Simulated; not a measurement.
# Nudged elastic band run: C4H7N

The input (input.yaml):

```yaml
crystal:
  periodic: [false, false, false]
  atoms:
    - { symbol: C, position_ang: [-1.576706, 1.961368, 1.33916] }
    - { symbol: C, position_ang: [-0.726811, 1.144099, 1.051464] }
    - { symbol: C, position_ang: [0.282182, 0.150649, 0.679506] }
    - { symbol: C, position_ang: [0.018267, -0.489891, -0.705671] }
    - { symbol: "N", position_ang: [1.05991, -1.462263, -1.019659] }
    - { symbol: H, position_ang: [-2.320114, 2.677346, 1.597908] }
    - { symbol: H, position_ang: [0.329113, -0.657435, 1.419955] }
    - { symbol: H, position_ang: [1.279098, 0.615635, 0.669201] }
    - { symbol: H, position_ang: [-0.089697, 0.316848, -1.452647] }
    - { symbol: H, position_ang: [-0.941805, -1.016725, -0.671157] }
    - { symbol: H, position_ang: [0.792276, -2.215909, -1.637415] }
    - { symbol: H, position_ang: [1.971285, -1.078922, -1.236747] }
basis:
  gaussian: { orbitals: "6-31G" }
hamiltonian:
  xc: b3lyp
neb:
  order_check: false
  images: 5
  f_tol: 0.03
  max_iterations: 60
  spring: 50.0
  final_atoms:
    - { symbol: C, position_ang: [-1.48185484, 2.2086194, 1.35660654] }
    - { symbol: C, position_ang: [-0.7943832, 1.25709742, 1.04994841] }
    - { symbol: C, position_ang: [0.04829742, 0.12254993, 0.66298621] }
    - { symbol: C, position_ang: [-0.3618549, -0.44533081, -0.69954901] }
    - { symbol: "N", position_ang: [0.80297387, -1.40413228, -1.09315241] }
    - { symbol: H, position_ang: [-2.09439007, 3.03680295, 1.62190531] }
    - { symbol: H, position_ang: [-0.02957249, -0.65331999, 1.4461896] }
    - { symbol: H, position_ang: [1.12300964, 0.45794352, 0.70940724] }
    - { symbol: H, position_ang: [-0.30954749, 0.35409338, -1.45684922] }
    - { symbol: H, position_ang: [0.73598591, -2.22810476, -0.49337265] }
    - { symbol: H, position_ang: [0.6344847, -1.70448209, -2.05382892] }
    - { symbol: H, position_ang: [1.80384945, -1.05693667, -1.0163931] }
  initial_path:
    images:
      - { positions_ang: [[-1.576706, 1.961368, 1.33916], [-0.726811, 1.144099, 1.051464], [0.282182, 0.150649, 0.679506], [0.018267, -0.489891, -0.705671], [1.05991, -1.462263, -1.019659], [-2.320114, 2.677346, 1.597908], [0.329113, -0.657435, 1.419955], [1.279098, 0.615635, 0.669201], [-0.089697, 0.316848, -1.452647], [-0.941805, -1.016725, -0.671157], [0.792276, -2.215909, -1.637415], [1.971285, -1.078922, -1.236747]] }
      - { positions_ang: [[-1.55411901, 1.98080437, 1.33233126], [-0.74089564, 1.16403779, 1.04353248], [0.24562153, 0.1521786, 0.67916773], [0.00702647, -0.47592192, -0.69832378], [1.00228349, -1.47219208, -1.03238789], [-2.29778178, 2.73413413, 1.5843618], [0.28586001, -0.64911649, 1.43479835], [1.27167345, 0.60619067, 0.68014035], [-0.08550132, 0.32549548, -1.43797827], [-0.72605285, -1.25366353, -0.62029427], [0.74458599, -2.0941496, -1.7397473], [1.92429766, -1.07299741, -1.19170247]] }
      - { positions_ang: [[-1.53153202, 2.00024073, 1.32550253], [-0.75498029, 1.18397657, 1.03560096], [0.20906106, 0.1537082, 0.67882946], [-0.00421406, -0.46195283, -0.69097656], [0.94465698, -1.48212115, -1.04511678], [-2.27544955, 2.79092225, 1.5708156], [0.24260702, -0.64079798, 1.4496417], [1.26424889, 0.59674633, 0.6910797], [-0.08130563, 0.33414296, -1.42330955], [-0.5103007, -1.49060206, -0.56943153], [0.69689599, -1.9723902, -1.84207959], [1.87731032, -1.06707283, -1.14665794]] }
      - { positions_ang: [[-1.50894503, 2.0196771, 1.31867379], [-0.76906493, 1.20391536, 1.02766945], [0.17250059, 0.15523781, 0.67849119], [-0.01545459, -0.44798375, -0.68362934], [0.88703047, -1.49205023, -1.05784567], [-2.25311733, 2.84771038, 1.55726939], [0.19935402, -0.63247946, 1.46448506], [1.25682434, 0.587302, 0.70201905], [-0.07710995, 0.34279044, -1.40864082], [-0.29454855, -1.72754059, -0.5185688], [0.64920598, -1.8506308, -1.94441189], [1.83032298, -1.06114824, -1.10161342]] }
      - { positions_ang: [[-1.49991497, 2.08265786, 1.33131804], [-0.77750435, 1.22164271, 1.03509577], [0.13109953, 0.14434185, 0.67332286], [-0.13092136, -0.44709944, -0.6889359], [0.8590116, -1.46274424, -1.06961458], [-2.20020824, 2.91074124, 1.5788147], [0.12304519, -0.63942631, 1.45838657], [1.21221944, 0.5441825, 0.70448178], [-0.15458913, 0.34655808, -1.42471029], [0.04896293, -1.89439531, -0.51017008], [0.64429889, -1.80191457, -1.98088423], [1.82149847, -1.05974438, -1.07320664]] }
      - { positions_ang: [[-1.4908849, 2.14563863, 1.34396229], [-0.78594378, 1.23937006, 1.04252209], [0.08969848, 0.13344589, 0.66815454], [-0.24638813, -0.44621513, -0.69424245], [0.83099274, -1.43343826, -1.08138349], [-2.14729916, 2.9737721, 1.60036], [0.04673635, -0.64637315, 1.45228809], [1.16761454, 0.50106301, 0.70694451], [-0.23206831, 0.35032573, -1.44077975], [0.39247442, -2.06125003, -0.50177137], [0.6393918, -1.75319833, -2.01735658], [1.81267396, -1.05834053, -1.04479987]] }
      - { positions_ang: [[-1.48185484, 2.2086194, 1.35660654], [-0.7943832, 1.25709742, 1.04994841], [0.04829742, 0.12254993, 0.66298621], [-0.3618549, -0.44533081, -0.69954901], [0.80297387, -1.40413228, -1.09315241], [-2.09439007, 3.03680295, 1.62190531], [-0.02957249, -0.65331999, 1.4461896], [1.12300964, 0.45794352, 0.70940724], [-0.30954749, 0.35409338, -1.45684922], [0.73598591, -2.22810476, -0.49337265], [0.6344847, -1.70448209, -2.05382892], [1.80384945, -1.05693667, -1.0163931]] }
```

Run as:

```bash
$ dft run input.yaml --threads 1 --pin off --max-ram 2048MiB --backend cpu --events-out ev --progress --plain --runs-dir out
```

Output, in part (warnings, iteration lines, the closing report on the highest movable image, with atoms numbered from 0):

```
NEB end point (image 0): max|allowed force component| = 1.615e-2 eV/Å (the criterion of neb.relax_end_points is 1.000e-2)
NEB end point (image 6): max|allowed force component| = 1.303e-2 eV/Å (the criterion of neb.relax_end_points is 1.000e-2)
NEB iter   1: max|band force component| = 9.637e0 eV/Å  barrier→ = 4.6114 eV  barrier← = 1.5288 eV  Δτ_max = 0.2000 Å  (179 SCF iters)
NEB iter   2: max|band force component| = 3.163e0 eV/Å  barrier→ = 3.9807 eV  barrier← = 0.8980 eV  Δτ_max = 0.1994 Å  (143 SCF iters)
NEB iter   3: max|band force component| = 1.003e0 eV/Å  barrier→ = 3.8667 eV  barrier← = 0.7840 eV  Δτ_max = 0.1981 Å  (136 SCF iters)
NEB iter   4: max|band force component| = 9.231e-1 eV/Å  barrier→ = 3.7412 eV  barrier← = 0.6585 eV  Δτ_max = 0.1981 Å  (139 SCF iters)
NEB iter   5: max|band force component| = 1.118e0 eV/Å  barrier→ = 3.6818 eV  barrier← = 0.5992 eV  Δτ_max = 0.1034 Å  (136 SCF iters)
NEB iter   6: max|band force component| = 5.839e-1 eV/Å  barrier→ = 3.6191 eV  barrier← = 0.5365 eV  Δτ_max = 0.0996 Å  (128 SCF iters)
NEB iter   7: max|band force component| = 4.839e-1 eV/Å  barrier→ = 3.5639 eV  barrier← = 0.4812 eV  CI = image 4  Δτ_max = 0.1001 Å  (128 SCF iters)
NEB iter   8: max|band force component| = 1.149e0 eV/Å  barrier→ = 3.6299 eV  barrier← = 0.5473 eV  CI = image 4  Δτ_max = 0.0500 Å  (130 SCF iters)
NEB iter   9: max|band force component| = 1.195e0 eV/Å  barrier→ = 3.6434 eV  barrier← = 0.5607 eV  CI = image 4  Δτ_max = 0.0999 Å  (125 SCF iters)
NEB iter  10: max|band force component| = 1.122e0 eV/Å  barrier→ = 3.6938 eV  barrier← = 0.6112 eV  CI = image 4  Δτ_max = 0.1993 Å  (125 SCF iters)
NEB iter  11: max|band force component| = 7.030e-1 eV/Å  barrier→ = 3.7774 eV  barrier← = 0.6947 eV  CI = image 4  Δτ_max = 0.1999 Å  (133 SCF iters)
NEB iter  12: max|band force component| = 8.486e-1 eV/Å  barrier→ = 3.7183 eV  barrier← = 0.6356 eV  CI = image 4  Δτ_max = 0.0997 Å  (133 SCF iters)
NEB iter  13: max|band force component| = 6.465e-1 eV/Å  barrier→ = 3.7101 eV  barrier← = 0.6274 eV  CI = image 4  Δτ_max = 0.0996 Å  (125 SCF iters)
NEB iter  14: max|band force component| = 3.322e-1 eV/Å  barrier→ = 3.7069 eV  barrier← = 0.6242 eV  CI = image 4  Δτ_max = 0.0993 Å  (127 SCF iters)
NEB iter  15: max|band force component| = 2.009e-1 eV/Å  barrier→ = 3.7056 eV  barrier← = 0.6230 eV  CI = image 4  Δτ_max = 0.0992 Å  (128 SCF iters)
NEB iter  16: max|band force component| = 2.787e-1 eV/Å  barrier→ = 3.7052 eV  barrier← = 0.6226 eV  CI = image 4  Δτ_max = 0.0498 Å  (130 SCF iters)
NEB iter  17: max|band force component| = 1.154e-1 eV/Å  barrier→ = 3.7050 eV  barrier← = 0.6223 eV  CI = image 4  Δτ_max = 0.0840 Å  (118 SCF iters)
NEB iter  18: max|band force component| = 1.539e-1 eV/Å  barrier→ = 3.7048 eV  barrier← = 0.6222 eV  CI = image 4  Δτ_max = 0.0291 Å  (124 SCF iters)
NEB iter  19: max|band force component| = 8.351e-2 eV/Å  barrier→ = 3.7048 eV  barrier← = 0.6221 eV  CI = image 4  Δτ_max = 0.0291 Å  (119 SCF iters)
NEB iter  20: max|band force component| = 3.880e-2 eV/Å  barrier→ = 3.7048 eV  barrier← = 0.6222 eV  CI = image 4  Δτ_max = 0.0422 Å  (116 SCF iters)
NEB iter  21: max|band force component| = 3.426e-2 eV/Å  barrier→ = 3.7048 eV  barrier← = 0.6221 eV  CI = image 4  Δτ_max = 0.0172 Å  (112 SCF iters)
NEB iter  22: max|band force component| = 4.033e-2 eV/Å  barrier→ = 3.7048 eV  barrier← = 0.6221 eV  CI = image 4  Δτ_max = 0.0086 Å  (109 SCF iters)
NEB iter  23: max|band force component| = 2.100e-2 eV/Å  barrier→ = 3.7048 eV  barrier← = 0.6221 eV  CI = image 4  Δτ_max = 0.0000 Å  (239 SCF iters)
Total energy: -5744.81155231 eV, -211.1179305744 hartree
Atom 0 at    -1.532155     2.148435     1.409054 Å, force     0.004561    -0.005175    -0.000715 eV/Å
Atom 1 at    -0.739752     1.296187     1.066111 Å, force    -0.001515     0.000571    -0.001028 eV/Å
Atom 2 at     0.212252     0.273184     0.618421 Å, force    -0.001619    -0.000748    -0.004126 eV/Å
Atom 3 at    -0.367460    -0.482655    -0.582619 Å, force     0.001912    -0.000218     0.003708 eV/Å
Atom 4 at     0.896676    -1.565978    -1.134081 Å, force    -0.003778     0.003856    -0.001104 eV/Å
Atom 5 at    -2.230918     2.889315     1.716310 Å, force    -0.004255     0.004950     0.001251 eV/Å
Atom 6 at     0.403421    -0.420772     1.451325 Å, force     0.000802    -0.002128     0.003250 eV/Å
Atom 7 at     1.183680     0.761181     0.397077 Å, force     0.001661     0.001120    -0.000414 eV/Å
Atom 8 at    -0.474448     0.184329    -1.448677 Å, force     0.000467     0.000149    -0.001439 eV/Å
Atom 9 at    -0.121690    -1.928331    -0.896596 Å, force    -0.000009    -0.000948    -0.000298 eV/Å
Atom 10 at     1.206485    -1.468006    -2.095802 Å, force     0.000780    -0.000561     0.000314 eV/Å
Atom 11 at     1.640907    -1.742088    -0.466625 Å, force     0.000993    -0.000869     0.000600 eV/Å
Dipole moment:     0.654616    -0.264878    -0.291440 e Å
```

It converged. The profile has 2 maxima (images 1, 4) with wells between them (image 2): this band takes more than one step, which may be the mechanism or a detour left from its start path. Neighbouring images differ by up to 3.5 eV, so the band resolves the path poorly. Another band between the same ends (5 images) ends at a top of the same energy, where a vibrational analysis finds 1 clearly imaginary mode. The orbitals stay closed-shell, which can raise the energy where a bond breaks towards radicals; this wasn't checked here. Limits of this set-up: no polarisation functions.

Final band (atoms are numbered from 1 in the order of the input):

```csv
image,path coordinate (Å),energy (eV),C4–H10 (Å),N5–H10 (Å)
0,0.00,0.00,1.10,2.08
1,1.06,0.09,1.10,2.11
2,2.12,0.00,1.11,2.16
3,3.18,0.16,1.10,2.06
4,4.25,3.70,1.50,1.11
5,5.19,3.21,2.09,1.02
6,6.13,3.08,2.10,1.02
```

The run took 5.8 min on 1 thread of Arm Neoverse V1 (shared host), peak memory 0.13 GiB.
